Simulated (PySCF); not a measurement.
Gas-phase reaction: 2 Cl + t-C2H2Cl2 = 2 CHCl2

Method: PySCF energies plus ideal-gas RRHO corrections (1 bar). † marks an energy on the PBE0/def2-TZVP geometry and frequencies; other levels use their own. MP2 and CCSD(T) freeze the core. 6-31G* has spherical d functions here. Open shells (unrestricted): Cl (multiplicity 2), CHCl2 (multiplicity 2); the rest are closed-shell singlets. Spin-orbit splitting is ignored; it lowers the true energy and changes the entropy of Cl. B3LYP is the form with VWN-RPA correlation. CHCl2: computed as isolated molecules; such fragments, hydroxides, amides, oligomers or adducts are transient or little studied in the gas. MP2 isn't extrapolated to the basis-set limit. CCSD(T) isn't extrapolated to the basis-set limit.

| level | ΔH°(298 K), kJ |
|---|---|
| B3LYP/6-31G* | ? |
| BLYP/def2-TZVP† | -77 |
| CCSD(T)/def2-SVP† | -10 |
| CCSD(T)/def2-TZVPP† | ? |
| HF/6-31G* | 19 |
| MP2/def2-SVP† | -15 |
| MP2/def2-TZVPP† | ? |
| PBE/def2-TZVP† | -121 |
| ωB97M-V/def2-TZVP† | ? |

Question: Complete the blanks.

Answer: 
- B3LYP/6-31G*, ΔH°(298 K), kJ: -55
- CCSD(T)/def2-TZVPP†, ΔH°(298 K), kJ: -52
- MP2/def2-TZVPP†, ΔH°(298 K), kJ: -62
- ωB97M-V/def2-TZVP†, ΔH°(298 K), kJ: -83
